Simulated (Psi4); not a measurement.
**H2NO (SMILES N[O]) at U-r2SCAN/cc-pVTZ**

Aim: the energy change on altering one bond length of H2NO at U-r2SCAN/cc-pVTZ, from 2 runs. 

The calculation is run with Psi4 1.11.

2 further runs of the same task are left out: 2 set aside as unsound or not needed.

## (1) The molecule

The species is H2NO (4 atoms), meant as a doublet with charge 0. SMILES: `N[O]`. The shape is that of a GFN2-xTB optimisation.

Bond lengths: N1–O2 1.277 Å, N1–H3 1.017 Å, N1–H4 1.017 Å. Angles: O2–N1–H3 118.4°, O2–N1–H4 118.4°, H3–N1–H4 119.4°.

## (2) A single-point energy at U-r2SCAN/cc-pVTZ

Input file h2no.in:

```
memory 1600 MB

molecule mol {
  0 2
  N
  O 1 1.277259
  H 1 1.016938 2 118.3824
  H 1 1.016946 3 119.3621 2 157.50926
  symmetry c1
}

set basis cc-pVTZ
set reference uks
set puream true
set e_convergence 1e-09
set d_convergence 1e-08
set scf_type pk
set dft_radial_points 99
set dft_spherical_points 590
set maxiter 200

e_tot, wfn = energy("r2scan", return_wfn=True)
```

Run with:

```console
psi4 -i h2no.in -o h2no.out -n 1
```

h2no.out, shortened:

```text
[...]
  Running in c1 symmetry.
[...]
  Nuclear repulsion =   35.074741999618887
[...]
  Multiplicity = 2
[...]
  Nalpha       = 9
  Nbeta        = 8
[...]
    Number of basis functions: 88
[...]
   @UKS iter   1:  -130.95454386477201   -2.28564e-01   6.27661e-03 DIIS/ADIIS
[...]
   @UKS iter  12:  -131.07608439235423   -2.38742e-12   5.00365e-09 DIIS
[...]
   @S^2 Observed:                7.546499202E-01
[...]
    Orbital Energies [Eh]
    ---------------------
    Alpha Occupied:
       1A    -18.970920     2A    -14.253915     3A     -1.059924
       4A     -0.751342     5A     -0.532099     6A     -0.443937
       7A     -0.406828     8A     -0.238315     9A     -0.189414
    Alpha Virtual:
      10A      0.033381    11A      0.103316    12A      0.167931
      13A      0.324399    14A      0.410630    15A      0.421952
      16A      0.434499    17A      0.532367    18A      0.541925
      19A      0.584175    20A      0.603800    21A      0.639203
      22A      0.718501    23A      0.863592    24A      0.966656
      25A      1.006865    26A      1.104379    27A      1.226202
[...]
  @UKS Final Energy:  -131.07608439235423
   => Energetics <=
    Nuclear Repulsion Energy =             35.0747419996188867
    One-Electron Energy =                -248.5221286047409706
    Two-Electron Energy =                  98.5082253078766144
    DFT Exchange-Correlation Energy =     -16.1369230951087488
    Empirical Dispersion Energy =           0.0000000000000000
    VV10 Nonlocal Energy =                  0.0000000000000000
    Total Energy =                       -131.0760843923542325
[...]
 Multipole Moments:
 ------------------------------------------------------------------------------------
     Multipole            Electronic (a.u.)      Nuclear  (a.u.)        Total (a.u.)
 ------------------------------------------------------------------------------------
 L = 1.  Multiply by 2.5417464519 to convert [e a0] to [Debye]
 Dipole X            :          0.1021306           -0.2978100           -0.1956793
 Dipole Y            :         -0.0201023            0.0586176            0.0385153
 Dipole Z            :          0.8868065           -2.0408311           -1.1540246
 Magnitude           :                                                    1.1711305
[...]
```

It took 30 s on 1 thread of Intel Xeon 6975P-C (Granite Rapids), shared host; peak memory 1 GiB.

## (3) The distorted shape: energy and gradient at U-r2SCAN/cc-pVTZ

Input file h2no.json:

```json
{
  "schema_name": "qcschema_input",
  "schema_version": 1,
  "molecule": {
    "schema_name": "qcschema_molecule",
    "schema_version": 2,
    "symbols": ["N", "O", "H", "H"],
    "geometry": [-0.08363361, 0.3129651, -0.04601861, 1.46488357, 0.91034532, 1.70641891, -1.88510952, 0.97323541, 0.06256505, 0.33862002, -1.49071045, -1.25130105],
    "molecular_charge": 0,
    "molecular_multiplicity": 2,
    "fix_symmetry": "c1",
    "fix_com": true,
    "fix_orientation": true
  },
  "driver": "gradient",
  "model": {
    "method": "r2scan",
    "basis": "cc-pVTZ"
  },
  "keywords": {
    "reference": "uks",
    "puream": true,
    "e_convergence": 1e-09,
    "d_convergence": 1e-08,
    "scf_type": "pk",
    "dft_radial_points": 99,
    "dft_spherical_points": 590,
    "maxiter": 200
  }
}
```

Run with:

```console
psi4 --qcschema h2no.json -n 1 --memory 1600MB
```

stdout, shortened:

```text
[...]
                   'protocols': {'error_correction': {'default_policy': True, 'policies': None},
                                 'native_files': 'none',
[...]
  Running in c1 symmetry.
[...]
  Nuclear repulsion =   34.448580486206026
[...]
  Multiplicity = 2
[...]
  Nalpha       = 9
  Nbeta        = 8
[...]
    Number of basis functions: 88
[...]
   @UKS iter   1:  -130.93718361239968   -2.55305e-01   6.24840e-03 DIIS/ADIIS
[...]
   @UKS iter  13:  -131.06329178533790   -1.44951e-12   6.65200e-09 DIIS
[...]
   @S^2 Observed:                7.550867721E-01
[...]
  @UKS Final Energy:  -131.06329178533790
   => Energetics <=
    Nuclear Repulsion Energy =             34.4485804862060263
    One-Electron Energy =                -247.3397394201559791
    Two-Electron Energy =                  97.9036355024930458
    DFT Exchange-Correlation Energy =     -16.0757683538809815
    Empirical Dispersion Energy =           0.0000000000000000
    VV10 Nonlocal Energy =                  0.0000000000000000
    Total Energy =                       -131.0632917853378956
[...]
 Multipole Moments:
 ------------------------------------------------------------------------------------
     Multipole            Electronic (a.u.)      Nuclear  (a.u.)        Total (a.u.)
 ------------------------------------------------------------------------------------
 L = 1.  Multiply by 2.5417464519 to convert [e a0] to [Debye]
 Dipole X            :        -10.3992108            9.5871438           -0.8120670
 Dipole Y            :         -9.3688362            8.9560432           -0.4127930
 Dipole Z            :        -12.8414691           12.1404850           -0.7009841
 Magnitude           :                                                    1.1494475
[...]
  -Total Gradient:
     Atom            X                  Y                   Z
    ------   -----------------  -----------------  -----------------
       1       -0.028535753867     0.052442873357     0.027848975199
       2        0.009161681024     0.003549753279     0.009639185811
       3        0.000989467295     0.004065410998     0.002334919273
       4        0.018457589498    -0.060001259185    -0.039744580054
[...]
```

The result, in JSON:

```text
{
 "driver": "gradient",
 "model": {
  "method": "r2scan",
  "basis": "cc-pVTZ"
 },
 "success": true,
 "return_result": [-0.02853575386688738, 0.052442873356523305, 0.027848975199106896, 0.009161681023790225, 0.0035497532789065117, 0.009639185810633721, 0.000989467294808477, 0.004065410997917934, 0.0023349192733107295, 0.01845758949778392, -0.060001259185128025, -0.0397445800541269],
 "properties": {
  "calcinfo_nbasis": 88,
  "calcinfo_nmo": 88,
  "calcinfo_nalpha": 9,
  "calcinfo_nbeta": 8,
  "calcinfo_natom": 4,
  "nuclear_repulsion_energy": 34.448580486206026,
  "return_energy": -131.0632917853379,
  "return_gradient": [-0.02853575386688738, 0.052442873356523305, 0.027848975199106896, 0.009161681023790225, 0.0035497532789065117, 0.009639185810633721, 0.000989467294808477, 0.004065410997917934, 0.0023349192733107295, 0.01845758949778392, -0.060001259185128025, -0.0397445800541269],
  "scf_one_electron_energy": -247.33973942015598,
  "scf_two_electron_energy": 97.90363550249305,
  "scf_xc_energy": -16.07576835388098,
  "scf_dipole_moment": [-0.8120670412395299, -0.41279299329949026, -0.7009841026683166],
  "scf_total_energy": -131.0632917853379,
  "scf_total_gradient": [-0.02853575386688738, 0.052442873356523305, 0.027848975199106896, 0.009161681023790225, 0.0035497532789065117, 0.009639185810633721, 0.000989467294808477, 0.004065410997917934, 0.0023349192733107295, 0.01845758949778392, -0.060001259185128025, -0.0397445800541269],
  "scf_iterations": 13
 }
}
```

Run time: 37 s. Hardware: 1 thread of Intel Xeon 6975P-C (Granite Rapids), shared host; peak memory 1 GiB.

## (4) Summary of results

At U-r2SCAN/cc-pVTZ:

```
                                                         quantity          value
                                        first shape: total energy  -131.07608 Eh
                                       first shape: dipole moment         2.98 D
                  first shape: HOMO energy (highest over α and β)       -5.15 eV
                   first shape: LUMO energy (lowest over α and β)       -2.38 eV
                                                first shape: ⟨S²⟩          0.755
                                    distorted shape: total energy  -131.06329 Eh
                                   distorted shape: dipole moment         2.92 D
              distorted shape: HOMO energy (highest over α and β)       -5.12 eV
               distorted shape: LUMO energy (lowest over α and β)       -2.39 eV
                                            distorted shape: ⟨S²⟩          0.755
                        distorted shape: largest force on an atom     3.821 eV/Å
energy change with the N1–H4 bond stretched from 1.017 to 1.169 Å       0.348 eV
```

What this shows: With the N1–H4 bond stretched from 1.017 to 1.169 Å the energy rises by 0.35 eV (8.0 kcal/mol). The first shape isn't relaxed at this level, so the change isn't measured from a minimum.
